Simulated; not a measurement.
Geometry (Å), basis STO-3G:
```xyz
2

Si     0.00000     0.00000    -0.55380
O      0.00000     0.00000     0.96915
```

Output of a run of the program:

```
Functional definition: PBE0
integrals: 0.00 GiB planned
164 factors; integrals over basis functions are off by at most 3.0e-5 eV
mean field: 0.06 GiB planned
mean field evaluation 1: about -9770.9088 eV, gradient 4.1e1 eV
mean field evaluation 2: about -9634.5434 eV, gradient 1.1e2 eV
mean field evaluation 4: about -9789.7393 eV, gradient 1.2e1 eV
mean field evaluation 8: about -9790.4875 eV, gradient 2.3e-1 eV
mean field evaluation 16: about -9790.4873 eV, gradient 1.8e-5 eV
mean field -9790.48731565 eV, -359.7937726195 hartree, gradient 1.8e-5 eV, S^2 0.758799; 1 other end points of the search recorded, 0 dependent functions left out
reference -9790.48732565 eV, -359.7937729871 hartree; 11, 10 occupied and 3, 4 virtual orbitals, 164 factors
Total energy: -9790.48732565 eV, -359.7937729871 hartree
```

Task: Write an input that produces this run.

Result: One answer among several that fit: 
Input:
```yaml
crystal:
  periodic: [false, false, false]
  atoms:
    - {symbol: Si, position_ang: [-0.00000000, -0.00000000, -0.55379891]}
    - {symbol: O, position_ang: [0.00000000, 0.00000000, 0.96914808]}
basis:
  gaussian:
    orbitals: STO-3G
hamiltonian:
  xc: {name: PBE0}
total_charge: 1
magnetization: {spin_polarized: true, initial_magnetization: 1}
```
